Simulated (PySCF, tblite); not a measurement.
# C4H12P+: deprotonation, NMR shifts

What do calculations give for the deprotonation, NMR shifts of C4H12P+ (`CC[PH+](C)C`)?

Computed with tblite 0.8.0 and PySCF 2.14.0 and routines of our own; the level stands in each step. Atoms count from 0.

### 1 The starting structure

17 atoms, charge 1, multiplicity 1; geometry from: start built from the parent or by distance geometry.

### 2 Optimising the geometry with GFN2-xTB

The job: settings as JSON, then the geometry in Å.

```
{"job": {"kind": "relax", "xc": "GFN2-xTB", "basis": "xTB"}, "charge": 1, "multiplicity": 1}
C      2.214200    -0.349500     0.089000
C      0.804000    -0.786500    -0.352000
P     -0.489800     0.004900     0.597700
C     -1.995300    -0.720200    -0.100400
C     -0.555900     1.675100    -0.054100
H      2.320400     0.724700    -0.099500
H      2.968800    -0.882500    -0.469900
H      2.358900    -0.508400     1.169300
H      0.737000    -1.882000    -0.169100
H      0.666700    -0.616000    -1.394600
H     -0.397500    -0.079500     1.990800
H     -2.036600    -1.803800     0.176700
H     -2.032500    -0.636000    -1.152100
H     -2.871900    -0.250800     0.327500
H     -1.428100     2.230900     0.330000
H     -0.625300     1.670200    -1.135900
H      0.348900     2.233400     0.226700
```

Run with:

```bash
OMP_NUM_THREADS=1 python redox_run.py task.json out
```

This one command runs all jobs of the session in turn.

Log:

```text
step      E/eV     max force
  0    -456.47634    2.488
  1    -456.63911    0.689
  2    -456.67229    0.681
  3    -456.72507    0.538
  4    -456.74042    0.330
  5    -456.75136    0.227
  6    -456.75645    0.217
  7    -456.76515    0.309
  8    -456.77528    0.413
  9    -456.78697    0.353
 10    -456.79590    0.181
 11    -456.80236    0.169
 12    -456.80749    0.187
 13    -456.81210    0.210
 14    -456.81584    0.148
 15    -456.81879    0.110
 16    -456.82112    0.114
 17    -456.82294    0.125
 18    -456.82424    0.087
 19    -456.82510    0.060
 20    -456.82570    0.056
 21    -456.82616    0.058
 22    -456.82649    0.047
 23    -456.82673    0.042
 24    -456.82699    0.047
 25    -456.82731    0.053
 26    -456.82768    0.051
 27    -456.82804    0.046
 28    -456.82835    0.050
 29    -456.82866    0.056
 30    -456.82897    0.044
 31    -456.82924    0.045
 32    -456.82941    0.032
 33    -456.82955    0.031
 34    -456.82971    0.037
 35    -456.82994    0.050
 36    -456.83017    0.049
 37    -456.83032    0.027
 38    -456.83042    0.027
 39    -456.83052    0.027
 40    -456.83065    0.043
 41    -456.83081    0.043
 42    -456.83094    0.025
 43    -456.83104    0.025
 44    -456.83114    0.024
 45    -456.83127    0.038
 46    -456.83141    0.034
 47    -456.83151    0.021
 48    -456.83158    0.021
 49    -456.83165    0.018
 50    -456.83171    0.022
 51    -456.83175    0.016
 52    -456.83178    0.015
 53    -456.83180    0.012
 54    -456.83183    0.013
 55    -456.83186    0.010
 56    -456.83187    0.010
```

Along the way: (not every step is listed)

```
step  energy from step 0 (eV)  largest force (eV/Å)
   0                   0.0000                2.4878
   1                  -0.1628                0.6889
   2                  -0.1959                0.6814
   3                  -0.2487                0.5383
   4                  -0.2641                0.3299
   5                  -0.2750                0.2270
   6                  -0.2801                0.2172
   7                  -0.2888                0.3089
   8                  -0.2989                0.4127
  12                  -0.3311                0.1869
  16                  -0.3448                0.1137
  20                  -0.3494                0.0559
  24                  -0.3507                0.0466
  28                  -0.3520                0.0505
  32                  -0.3531                0.0320
  36                  -0.3538                0.0494
  40                  -0.3543                0.0426
  44                  -0.3548                0.0236
  48                  -0.3552                0.0210
  51                  -0.3554                0.0156
  52                  -0.3554                0.0150
  53                  -0.3555                0.0124
  54                  -0.3555                0.0132
  55                  -0.3555                0.0104
  56                  -0.3555                0.0095
```

Distances of close pairs at the start and the end, largest changes first:

```
  bond  before (Å)  after (Å)  change (Å)
C3–H12       1.056      1.091      +0.035
 C1–H9       1.065      1.095      +0.030
C3–H11       1.119      1.090      -0.029
 C1–P2       1.789      1.817      +0.028
P2–H10       1.399      1.380      -0.019
 C1–H8       1.113      1.094      -0.019
 C0–C1       1.541      1.527      -0.013
C4–H14       1.103      1.090      -0.013
```

The final coordinates are the input of the step that follows.

### 3 Vibrational analysis with GFN2-xTB

The job: settings as JSON, then the geometry in Å.

```
{"job": {"kind": "ir", "xc": "GFN2-xTB", "basis": "xTB"}, "charge": 1, "multiplicity": 1}
C      2.220390    -0.318703     0.114701
C      0.884397    -0.860306    -0.389950
P     -0.519475    -0.000350     0.378798
C     -2.089515    -0.771086    -0.063390
C     -0.539784     1.754454    -0.036962
H      2.362829     0.721263    -0.168375
H      3.033959    -0.895171    -0.317522
H      2.291567    -0.399723     1.197717
H      0.792280    -1.926411    -0.161800
H      0.797567    -0.740505    -1.474879
H     -0.370085    -0.099179     1.747093
H     -2.095944    -1.816174     0.246046
H     -2.230830    -0.717256    -1.143854
H     -2.909523    -0.247240     0.428288
H     -1.404757     2.232307     0.423010
H     -0.604007     1.867610    -1.120338
H      0.366932     2.240531     0.321594
```

Log:

```text
mode    cm-1     km/mol
  1      56.6      0.26
  2     147.4      0.03
  3     157.5      0.11
  4     166.8      0.51
  5     196.6      0.17
  6     225.0      0.17
  7     264.3      0.18
  8     311.0      2.30
  9     669.4      2.86
 10     694.3      2.05
 11     715.3      1.26
 12     773.8      5.71
 13     796.4      2.66
 14     808.3     30.35
 15     855.6     53.58
 16     915.3     60.69
 17     937.2    130.82
 18     938.9     63.50
 19    1002.6     12.91
 20    1009.5     10.79
 21    1061.5     13.48
 22    1192.3      0.82
 23    1239.1      3.83
 24    1318.4     29.70
 25    1320.2     38.07
 26    1383.6      3.33
 27    1387.9      0.90
 28    1394.5     17.63
 29    1396.0     14.01
 30    1401.3     27.92
 31    1420.2      7.38
 32    1475.0      9.33
 33    1484.8     15.56
 34    2410.8     84.01
 35    2935.6      1.48
 36    2947.5      2.88
 37    2987.7      4.48
 38    2990.3      5.38
 39    2997.4      3.29
 40    3000.5      3.31
 41    3003.8      5.77
 42    3007.1      5.02
 43    3035.8      8.57
 44    3048.7      7.64
 45    3062.8      1.81
ZPE 386.063  H(298)-E 410.898  G(298)-E 302.119 kJ/mol  S 364.84 J/(mol K)
```

The strongest bands and the atoms that carry them (share of the mass-weighted mode):

```
cm⁻¹  km/mol                                  atoms
 808    30.4                      H10 27 %, H9 10 %
 856    53.6              P2 21 %, C4 14 %, C3 12 %
 915    60.7  H11 18 %, H16 16 %, H12 13 %, C3 11 %
 937   130.8  H10 23 %, H13 16 %, P2 16 %, H12 10 %
 939    63.5                     H10 41 %, H15 12 %
1318    29.7  H15 27 %, H16 26 %, H14 25 %, C4 18 %
1320    38.1  H12 27 %, H13 26 %, H11 26 %, C3 18 %
2411    84.0                               H10 97 %
```

### 4 Geometry optimisation at PBE0-D3(BJ)/def2-SVP

Settings changed since step 3:

```diff
@@ -1,2 +1,2 @@
-{"job": {"kind": "ir", "xc": "GFN2-xTB", "basis": "xTB"}, "charge": 1, "multiplicity": 1}
+{"job": {"xc": "PBE0", "basis": "def2-SVP", "d3": "d3bj", "grid": 1, "kind": "geom"}, "charge": 1, "multiplicity": 1}
 C      2.220390    -0.318703     0.114701
```

Log:

```text
step   0  E = -500.24394777  max force = 0.019559
step   1  E = -500.24556213  max force = 0.003481
step   2  E = -500.24561726  max force = 0.000383
step   3  E = -500.24562232  max force = 0.000336
optimisation converged
```

Wall time 53 s (1 thread of AMD EPYC, shared host); peak memory 0.6 GiB.

The steps of the relaxation:

```
step  energy from step 0 (eV)  largest force component (eV/Å)
   0                   0.0000                          1.0058
   1                  -0.0439                          0.1790
   2                  -0.0454                          0.0197
   3                  -0.0456                          0.0173
```

Distances of close pairs at the start and the end, largest changes first:

```
  bond  before (Å)  after (Å)  change (Å)
P2–H10       1.380      1.411      +0.031
 C0–H5       1.087      1.099      +0.012
 C0–H6       1.087      1.099      +0.012
 C0–H7       1.088      1.100      +0.012
C3–H11       1.090      1.100      +0.010
C4–H16       1.089      1.099      +0.010
C4–H14       1.090      1.100      +0.010
C3–H13       1.090      1.100      +0.009
```

The end geometry stands in the next job.

```
                         at the end point                value
  point group (found at 0.08 Å tolerance)                   C1
rotational constants (GHz, main isotopes)  5.509, 2.648, 2.006
```

### 5 Single point (C₄H₁₂P+): M06-2X/ma-def2-TZVP

Geometry: PBE0-D3(BJ)/def2-SVP.

The job: settings as JSON, then the geometry in Å.

```
{"job": {"kind": "sp", "xc": "M06-2X", "basis": "ma-def2-TZVP", "grid": 3}, "charge": 1, "multiplicity": 1}
C      2.229227    -0.295343     0.096563
C      0.880795    -0.852659    -0.344920
P     -0.539443    -0.005949     0.385819
C     -2.082646    -0.774438    -0.121375
C     -0.537654     1.749737     0.002565
H      2.373383     0.747054    -0.221982
H      3.033111    -0.888688    -0.360435
H      2.359452    -0.350464     1.187521
H      0.771942    -1.916427    -0.074036
H      0.747323    -0.790679    -1.438798
H     -0.437514    -0.130747     1.787619
H     -2.080091    -1.835684     0.167015
H     -2.189280    -0.694750    -1.213577
H     -2.930243    -0.269827     0.364588
H     -1.402777     2.234382     0.478039
H     -0.598425     1.884924    -1.087775
H      0.384910     2.215644     0.376930
```

Log:

```text
coarse grid: 56800 points
cycle   1  E = -500.7049053650  dE =  7.253e-01  |g| = 3.546e-01  |ddm| = 2.588e+00
cycle   2  E = -500.7242446969  dE = -1.934e-02  |g| = 2.498e-01  |ddm| = 6.498e-01
cycle   3  E = -500.7393155133  dE = -1.507e-02  |g| = 3.907e-02  |ddm| = 2.397e-01
cycle   4  E = -500.7396916637  dE = -3.762e-04  |g| = 7.109e-03  |ddm| = 4.467e-02
cycle   5  E = -500.7397026989  dE = -1.104e-05  |g| = 2.908e-03  |ddm| = 7.318e-03
cycle   6  E = -500.7397048862  dE = -2.187e-06  |g| = 6.203e-04  |ddm| = 2.679e-03
final grid: 193352 points
cycle   7  E = -500.7405583373  dE = -7.879e-06  |g| = 1.572e-03  |ddm| = 1.998e-02
cycle   8  E = -500.7405585477  dE = -2.103e-07  |g| = 1.151e-03  |ddm| = 2.194e-03
cycle   9  E = -500.7405588563  dE = -3.087e-07  |g| = 1.788e-04  |ddm| = 8.076e-04
cycle  10  E = -500.7405588639  dE = -7.549e-09  |g| = 5.104e-05  |ddm| = 1.931e-04
converged SCF energy = -500.7405588639
```

Run time: 70 s. Hardware: 1 thread of AMD EPYC, shared host; peak memory 0.74 GiB.

### 6 Relaxing the molecule with GFN2-xTB

This step treats C₄H₁₁P, `CCP(C)C`.

The job: settings as JSON, then the geometry in Å.

```
{"job": {"kind": "relax", "xc": "GFN2-xTB", "basis": "xTB"}, "charge": 0, "multiplicity": 1}
C      2.245500    -0.301500     0.091300
C      0.870100    -0.844000    -0.367900
P     -0.522000    -0.013600     0.389000
C     -2.085100    -0.759800    -0.142000
C     -0.540900     1.745900     0.013900
H      2.362400     0.745300    -0.230800
H      3.033500    -0.882900    -0.371400
H      2.370900    -0.341400     1.192500
H      0.781000    -1.923300    -0.075300
H      0.738000    -0.793400    -1.433500
H     -2.087000    -1.839700     0.160100
H     -2.197700    -0.701500    -1.213700
H     -2.941400    -0.267500     0.381200
H     -1.395400     2.232500     0.469200
H     -0.605900     1.901800    -1.087300
H      0.378500     2.217600     0.397900
```

Log:

```text
step      E/eV     max force
  0    -453.09667    4.996
  1    -453.49489    3.004
  2    -453.69989    0.738
  3    -453.73299    0.556
  4    -453.75894    0.383
  5    -453.77320    0.438
  6    -453.79121    0.403
  7    -453.81094    0.400
  8    -453.83865    0.461
  9    -453.87381    0.450
 10    -453.90213    0.465
 11    -453.91480    0.400
 12    -453.92476    0.275
 13    -453.92986    0.195
 14    -453.93386    0.137
 15    -453.93635    0.114
 16    -453.93763    0.072
 17    -453.93836    0.057
 18    -453.93905    0.057
 19    -453.93968    0.066
 20    -453.94015    0.053
 21    -453.94052    0.060
 22    -453.94094    0.058
 23    -453.94140    0.047
 24    -453.94175    0.042
 25    -453.94196    0.037
 26    -453.94212    0.041
 27    -453.94234    0.044
 28    -453.94262    0.045
 29    -453.94286    0.036
 30    -453.94303    0.033
 31    -453.94321    0.033
 32    -453.94343    0.035
 33    -453.94364    0.035
 34    -453.94377    0.023
 35    -453.94386    0.023
 36    -453.94398    0.027
 37    -453.94416    0.037
 38    -453.94439    0.039
 39    -453.94460    0.039
 40    -453.94476    0.037
 41    -453.94492    0.034
 42    -453.94509    0.037
 43    -453.94524    0.034
 44    -453.94535    0.026
 45    -453.94543    0.022
 46    -453.94550    0.021
 47    -453.94556    0.014
 48    -453.94559    0.012
 49    -453.94561    0.009
```

The steps of the relaxation: (not every step is listed)

```
step  energy from step 0 (eV)  largest force (eV/Å)
   0                   0.0000                4.9955
   1                  -0.3982                3.0045
   2                  -0.6032                0.7379
   3                  -0.6363                0.5559
   4                  -0.6623                0.3826
   5                  -0.6765                0.4380
   6                  -0.6945                0.4026
   7                  -0.7143                0.4001
   8                  -0.7420                0.4614
  11                  -0.8181                0.3998
  14                  -0.8372                0.1371
  17                  -0.8417                0.0572
  20                  -0.8435                0.0528
  23                  -0.8447                0.0467
  26                  -0.8454                0.0411
  29                  -0.8462                0.0359
  32                  -0.8468                0.0355
  35                  -0.8472                0.0231
  38                  -0.8477                0.0391
  41                  -0.8483                0.0339
  44                  -0.8487                0.0262
  45                  -0.8488                0.0216
  46                  -0.8488                0.0208
  47                  -0.8489                0.0142
  48                  -0.8489                0.0119
  49                  -0.8489                0.0088
```

Close pairs (by a distance rule), those that changed most:

```
  bond  before (Å)  after (Å)  change (Å)
 C1–P2       1.789      1.866      +0.077
 P2–C4       1.799      1.854      +0.055
 P2–C3       1.812      1.853      +0.042
C3–H10       1.121      1.088      -0.033
C3–H12       1.118      1.088      -0.030
 C1–H8       1.122      1.094      -0.028
 C0–C1       1.548      1.522      -0.026
C4–H14       1.114      1.090      -0.025
```

The end geometry stands in the next job.

### 7 Vibrational analysis with GFN2-xTB

The job: settings as JSON, then the geometry in Å.

```
{"job": {"kind": "ir", "xc": "GFN2-xTB", "basis": "xTB"}, "charge": 0, "multiplicity": 1}
C      2.195856    -0.309280     0.059672
C      0.797760    -0.804459    -0.281736
P     -0.518803    -0.012729     0.778083
C     -1.978209    -0.724805    -0.115231
C     -0.548343     1.669419    -0.000157
H      2.299940     0.747317    -0.176844
H      2.944325    -0.861079    -0.506813
H      2.398000    -0.443085     1.120351
H      0.736377    -1.881068    -0.098042
H      0.575893    -0.628633    -1.339066
H     -2.030064    -1.793618     0.082911
H     -1.906424    -0.558214    -1.189564
H     -2.887036    -0.260104     0.262047
H     -1.431300     2.199134     0.353149
H     -0.573900     1.606246    -1.087589
H      0.330314     2.229682     0.312150
```

Log:

```text
mode    cm-1     km/mol
  1      71.4      0.42
  2     162.7      0.05
  3     182.4      0.01
  4     189.6      0.33
  5     207.5      0.33
  6     250.7      0.11
  7     308.4      0.10
  8     329.7      0.17
  9     660.0      8.20
 10     712.3     22.55
 11     735.8     28.83
 12     754.3     13.60
 13     820.4     13.64
 14     857.3     11.87
 15     892.8     34.38
 16     932.3     43.07
 17    1010.3     13.77
 18    1020.1      1.61
 19    1078.6      1.83
 20    1230.0      2.42
 21    1262.7      8.01
 22    1319.4      0.33
 23    1322.0      0.51
 24    1410.3      1.50
 25    1438.8      0.64
 26    1451.8      2.33
 27    1453.0      0.42
 28    1459.3      4.60
 29    1467.9      3.03
 30    1499.4      3.06
 31    1503.8      1.28
 32    2921.9     25.58
 33    2948.9     20.40
 34    2980.8      0.29
 35    2986.0     29.05
 36    3009.8      6.96
 37    3014.4     35.00
 38    3016.8     40.81
 39    3018.2     14.79
 40    3021.3     12.88
 41    3029.1     34.54
 42    3035.6     23.06
ZPE 364.729  H(298)-E 388.475  G(298)-E 282.141 kJ/mol  S 356.65 J/(mol K)
```

Which atoms move in the most intense modes:

```
cm⁻¹  km/mol                                   atoms
 736    28.8               P2 27 %, C3 27 %, C4 18 %
 893    34.4                      H12 19 %, H13 16 %
 932    43.1  H15 17 %, H10 17 %, H11 15 %, H14 13 %
2922    25.6                                 H9 89 %
2986    29.1                      H11 52 %, H14 40 %
3014    35.0                                 H6 83 %
3017    40.8            H10 40 %, H13 26 %, H12 24 %
3029    34.5                        H7 60 %, H5 29 %
```

### 8 Optimising the geometry at PBE0-D3(BJ)/def2-SVP

This step treats C4H11P, `CCP(C)C`.

Settings changed since step 7:

```diff
@@ -1,2 +1,2 @@
-{"job": {"kind": "ir", "xc": "GFN2-xTB", "basis": "xTB"}, "charge": 0, "multiplicity": 1}
+{"job": {"xc": "PBE0", "basis": "def2-SVP", "d3": "d3bj", "grid": 1, "kind": "geom"}, "charge": 0, "multiplicity": 1}
 C      2.195856    -0.309280     0.059672
```

Log:

```text
step   0  E = -499.86690026  max force = 0.009861
step   1  E = -499.86844518  max force = 0.002112
step   2  E = -499.86847768  max force = 0.000179
step   3  E = -499.86847901  max force = 0.000169
optimisation converged
```

Run time: 50 s. Hardware: 1 thread of AMD EPYC, shared host; peak memory 0.6 GiB.

Step by step:

```
step  energy from step 0 (eV)  largest force component (eV/Å)
   0                   0.0000                          0.5071
   1                  -0.0420                          0.1086
   2                  -0.0429                          0.0092
   3                  -0.0430                          0.0087
```

Close pairs (by a distance rule), those that changed most:

```
  bond  before (Å)  after (Å)  change (Å)
 C0–H5       1.088      1.101      +0.014
C4–H14       1.090      1.103      +0.013
 C0–H7       1.088      1.101      +0.013
C3–H11       1.090      1.103      +0.013
C3–H10       1.088      1.101      +0.012
C4–H15       1.088      1.100      +0.012
C3–H12       1.088      1.101      +0.012
 C0–H6       1.089      1.101      +0.012
```

The end geometry stands in the next job.

```
                         at the end point                value
  point group (found at 0.08 Å tolerance)                   C1
rotational constants (GHz, main isotopes)  5.542, 2.680, 2.125
                        dipole moment (D)                 1.23
```

### 9 Single point (C4H11P, CCP(C)C): M06-2X/ma-def2-TZVP

Geometry: PBE0-D3(BJ)/def2-SVP.

The job: settings as JSON, then the geometry in Å.

```
{"job": {"kind": "sp", "xc": "M06-2X", "basis": "ma-def2-TZVP", "grid": 3}, "charge": 0, "multiplicity": 1}
C      2.211766    -0.287615     0.076947
C      0.820874    -0.793641    -0.277560
P     -0.526452    -0.013562     0.740858
C     -1.992040    -0.757446    -0.107818
C     -0.566651     1.672392    -0.022329
H      2.323400     0.785262    -0.145188
H      2.988096    -0.820329    -0.493801
H      2.426759    -0.427290     1.147927
H      0.755457    -1.879455    -0.091775
H      0.608998    -0.643862    -1.351655
H     -2.041367    -1.833211     0.119634
H     -1.958700    -0.627335    -1.202309
H     -2.913680    -0.294294     0.275914
H     -1.450059     2.216502     0.345137
H     -0.604323     1.637150    -1.124032
H      0.321494     2.244162     0.285565
```

Log:

```text
coarse grid: 54328 points
cycle   1  E = -500.3398281793  dE =  3.038e-01  |g| = 3.217e-01  |ddm| = 2.570e+00
cycle   2  E = -500.3532895367  dE = -1.346e-02  |g| = 2.349e-01  |ddm| = 4.743e-01
cycle   3  E = -500.3670420445  dE = -1.375e-02  |g| = 4.070e-02  |ddm| = 1.847e-01
cycle   4  E = -500.3674521303  dE = -4.101e-04  |g| = 1.040e-02  |ddm| = 5.373e-02
cycle   5  E = -500.3674811911  dE = -2.906e-05  |g| = 3.719e-03  |ddm| = 1.424e-02
cycle   6  E = -500.3674845866  dE = -3.395e-06  |g| = 8.404e-04  |ddm| = 4.030e-03
final grid: 183544 points
cycle   7  E = -500.3681051908  dE = -7.262e-06  |g| = 1.855e-03  |ddm| = 2.210e-02
cycle   8  E = -500.3681053237  dE = -1.330e-07  |g| = 1.590e-03  |ddm| = 2.824e-03
cycle   9  E = -500.3681059334  dE = -6.097e-07  |g| = 2.399e-04  |ddm| = 1.268e-03
cycle  10  E = -500.3681059472  dE = -1.382e-08  |g| = 6.297e-05  |ddm| = 2.721e-04
cycle  11  E = -500.3681059484  dE = -1.149e-09  |g| = 2.404e-05  |ddm| = 1.004e-04
converged SCF energy = -500.3681059484
```

Run time: 72 s. Hardware: 1 thread of AMD EPYC, shared host; peak memory 0.73 GiB.

(Continued in part 2 of 4.)
